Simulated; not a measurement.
A made-up structure of C3H2N, doublet:

| atom | x (Å) | y (Å) | z (Å) |
| --- | --- | --- | --- |
| C1 | 0.4733 | -2.8463 | 0.8583 |
| C2 | 0.3050 | -1.4861 | 0.3906 |
| N3 | 0.2163 | -0.2016 | -0.1209 |
| C4 | -0.2098 | 1.1264 | -0.3173 |
| H5 | 0.3256 | 1.8108 | -1.1689 |
| H6 | -1.1104 | 1.5967 | 0.3582 |

It is relaxed with PBE-D4/def2-SVP and then PBE0-D4/def2-TZVP. Atoms count as bonded within 1.22 times the sum of their covalent radii (H–H: 0.88 Å). The end point is not checked to be a true minimum.

Does its bonding change? (Judge from chemistry; the calculation decides.)

The calculation gives: No: no bond forms or breaks.

Where it ends: The first stage lowers the energy by 1.80 eV in 11 steps. It ends as C₃H₂N ([C][C][N][CH2]):
| atom | x (Å) | y (Å) | z (Å) |
| --- | --- | --- | --- |
| C1 | 0.4246 | -2.5418 | 0.7649 |
| C2 | 0.2726 | -1.3272 | 0.3486 |
| N3 | 0.1914 | -0.1800 | -0.1067 |
| C4 | -0.1879 | 1.0059 | -0.2829 |
| H5 | 0.2901 | 1.6155 | -1.0446 |
| H6 | -0.9908 | 1.4275 | 0.3207 |

Labels in which every atom is bracketed show which atoms are joined, not bond orders.

For scale, one of the runs: PBE0-D4/def2-TZVP relaxation, 136 basis functions, launched by `dft run in.yaml --threads 2 --pin off --events-out ev --progress --plain --max-ram 4352MiB`. Hardware: 2 CPU threads of an Arm Neoverse V2, shared host. Wall time about 37 s.
